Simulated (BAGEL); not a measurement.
**SiH3F (SMILES F[SiH3]) at RI-MP2/def2-TZVPP (density fitting with qzvpp-jkfit)**

What is the energy change on altering one bond length of SiH3F at RI-MP2/def2-TZVPP (density fitting with qzvpp-jkfit)? 

The calculation is run with BAGEL 1.2.2.

18 further runs of the same task are left out: 1 that didn't finish, 17 set aside as unsound or not needed.

## (1) The structure to begin with

SiH3F has 5 atoms, charge 0, and is taken as a singlet. As SMILES, `F[SiH3]`. Geometry: relaxed at PBE0-D4/def2-TZVP.

Bond lengths: F1–Si2 1.600 Å, Si2–H3 1.482 Å, Si2–H4 1.482 Å, Si2–H5 1.482 Å. Angles: F1–Si2–H3 108.3°, F1–Si2–H4 108.3°, F1–Si2–H5 108.3°, H3–Si2–H4 110.6°, H3–Si2–H5 110.6°, H4–Si2–H5 110.6°.

## (2) A single-point energy at RI-MP2/def2-TZVPP (density fitting with qzvpp-jkfit)

calc.json reads:

```json
{ "bagel": [

{
  "title": "molecule",
  "basis": "tzvpp",
  "df_basis": "qzvpp-jkfit",
  "angstrom": true,
  "geometry": [
    { "atom": "F", "xyz": [   -1.274600,    0.162800,    0.858000 ] },
    { "atom": "Si", "xyz": [    0.043300,   -0.019300,   -0.030700 ] },
    { "atom": "H", "xyz": [   -0.367800,   -0.192600,   -1.443700 ] },
    { "atom": "H", "xyz": [    0.768600,   -1.217900,    0.451600 ] },
    { "atom": "H", "xyz": [    0.880500,    1.193400,    0.123400 ] }
  ]
},
{ "title": "hf", "charge": 0 },
{ "title": "mp2", "charge": 0, "ncore": 6 }

]}
```

Launch:

```bash
BAGEL_NUM_THREADS=1 BAGEL calc.json > calc.out
```

Log:

```text
* using 1 threads per process

  ===============================================================
  ===============================================================

  *** Geometry ***

  { "atom" : "F", "xyz" : [     -2.408645,      0.307647,      1.621385 ] },
  { "atom" : "Si", "xyz" : [      0.081825,     -0.036472,     -0.058015 ] },
  { "atom" : "H", "xyz" : [     -0.695041,     -0.363961,     -2.728198 ] },
  { "atom" : "H", "xyz" : [      1.452444,     -2.301497,      0.853400 ] },
  { "atom" : "H", "xyz" : [      1.663904,      2.255199,      0.233192 ] },

  Number of auxiliary basis functions:      259

  Since a DF basis is specified, we compute 2- and 3-index integrals:
    o Being stored without compression. Storage requirement is 0.027 GB

  Number of basis functions:      115
  Number of electrons      :       26

    * METHOD: MOLECULE                             0.11

  *** RHF ***

  === Nuclear Repulsion ===
    63.0428072243

      * DIIS with orbital gradients will be used.

  === RHF iteration (tzvpp) ===
      0       -390.08753419          0.01769008           0.03
      1       -390.17312656          0.01217491           0.03
      2       -390.23109154          0.00124432           0.03
      3       -390.23206228          0.00012897           0.03
      4       -390.23207284          0.00002949           0.03
      5       -390.23207339          0.00000564           0.03
      6       -390.23207341          0.00000094           0.03
      7       -390.23207341          0.00000016           0.03
      8       -390.23207341          0.00000003           0.03
      9       -390.23207341          0.00000001           0.03
     10       -390.23207341          0.00000000           0.03
    * SCF iteration converged.

    * Permanent dipole moment:
           (   -0.465147,     0.064210,     0.313551) a.u.

    * METHOD: HF                                   0.43

  *** RHF ***

  === Nuclear Repulsion ===
    63.0428072243

      * DIIS with orbital gradients will be used.

  === RHF iteration (tzvpp) ===
      0       -390.23207341          0.00000000           0.02
    * SCF iteration converged.

    * Permanent dipole moment:
           (   -0.465146,     0.064210,     0.313551) a.u.

  === DF-MP2 calculation ===

    * freezing 6 orbitals
    * 3-index integral transformation done
    * assembly done

      MP2 correlation energy:   -0.3816214933      0.02

      MP2 total energy:       -390.6136948994

    * METHOD: MP2                                  0.08

  ===============================================================
```

Run time: 0.77 s. Hardware: 1 thread of Arm Neoverse V1, shared host.

## (3) The distorted shape

job.json reads:

```json
{ "bagel": [

{
  "title": "molecule",
  "basis": "tzvpp",
  "df_basis": "qzvpp-jkfit",
  "angstrom": "true",
  "geometry": [
    { "atom": "F", "xyz": [      -0.781271,       0.370764,       2.553632 ] },
    { "atom": "Si", "xyz": [       0.536629,       0.188664,       1.664932 ] },
    { "atom": "H", "xyz": [      -0.367800,      -0.192600,      -1.443700 ] },
    { "atom": "H", "xyz": [       1.261929,      -1.009936,       2.147232 ] },
    { "atom": "H", "xyz": [       1.373829,       1.401364,       1.819032 ] }
  ]
},

{ "title": "hf" },

{ "title": "mp2", "ncore": 6 }

]}
```

Launch:

```bash
BAGEL_NUM_THREADS=1 BAGEL job.json > job.out
```

Log:

```text
* using 1 threads per process

  ===============================================================
  ===============================================================

  *** Geometry ***

  { "atom" : "F", "xyz" : [     -1.476388,      0.700642,      4.825665 ] },
  { "atom" : "Si", "xyz" : [      1.014082,      0.356523,      3.146265 ] },
  { "atom" : "H", "xyz" : [     -0.695041,     -0.363961,     -2.728198 ] },
  { "atom" : "H", "xyz" : [      2.384700,     -1.908502,      4.057680 ] },
  { "atom" : "H", "xyz" : [      2.596161,      2.648194,      3.437472 ] },

  Number of auxiliary basis functions:      259

  Since a DF basis is specified, we compute 2- and 3-index integrals:
    o Being stored without compression. Storage requirement is 0.027 GB

  Number of basis functions:      115
  Number of electrons      :       26

    * METHOD: MOLECULE                             0.11

  *** RHF ***

  === Nuclear Repulsion ===
    59.4120454618

      * DIIS with orbital gradients will be used.

  === RHF iteration (tzvpp) ===
      0       -389.87620771          0.01795093           0.03
      1       -389.96122885          0.01300029           0.03
      2       -390.02863944          0.00109323           0.03
      3       -390.02968132          0.00023315           0.03
      4       -390.02972217          0.00005740           0.03
      5       -390.02972614          0.00001852           0.03
      6       -390.02972648          0.00000488           0.03
      7       -390.02972651          0.00000118           0.03
      8       -390.02972651          0.00000040           0.03
      9       -390.02972651          0.00000018           0.03
     10       -390.02972651          0.00000003           0.03
     11       -390.02972651          0.00000001           0.03
    * SCF iteration converged.

    * Permanent dipole moment:
           (   -0.898599,    -0.105504,    -1.080909) a.u.

    * METHOD: HF                                   0.46

  *** RHF ***

  === Nuclear Repulsion ===
    59.4120454618

      * DIIS with orbital gradients will be used.

  === RHF iteration (tzvpp) ===
      0       -390.02972651          0.00000000           0.03
    * SCF iteration converged.

    * Permanent dipole moment:
           (   -0.898599,    -0.105504,    -1.080908) a.u.

  === DF-MP2 calculation ===

    * freezing 6 orbitals
    * 3-index integral transformation done
    * assembly done

      MP2 correlation energy:   -0.4032253672      0.02

      MP2 total energy:       -390.4329518778

    * METHOD: MP2                                  0.08

  ===============================================================
```

Wall time 0.79 s (1 thread of Arm Neoverse V1, shared host).

## (4) Summary of results

At RI-MP2/def2-TZVPP (density fitting with qzvpp-jkfit), 6 core orbitals frozen:

| quantity | value |
| --- | --- |
| first shape: total energy | -390.61369 Eh |
| first shape: correlation energy (6 core orbitals frozen) | -381.6 mEh |
| distorted shape: total energy | -390.43295 Eh |
| distorted shape: correlation energy (6 core orbitals frozen) | -403.2 mEh |
| energy change with the Si2–H3 bond stretched from 1.482 to 3.260 Å | 4.918 eV |

One bond (distorted shape) is far stretched, which a spin-restricted single reference describes badly; perturbation theory on it can break down and give far too much correlation. With the Si2–H3 bond stretched from 1.482 to 3.260 Å the energy rises by 4.92 eV (475 kJ/mol). The first shape isn't relaxed at this level, so the change isn't measured from a minimum. A restricted reference can't describe the breaking bond well at this length.
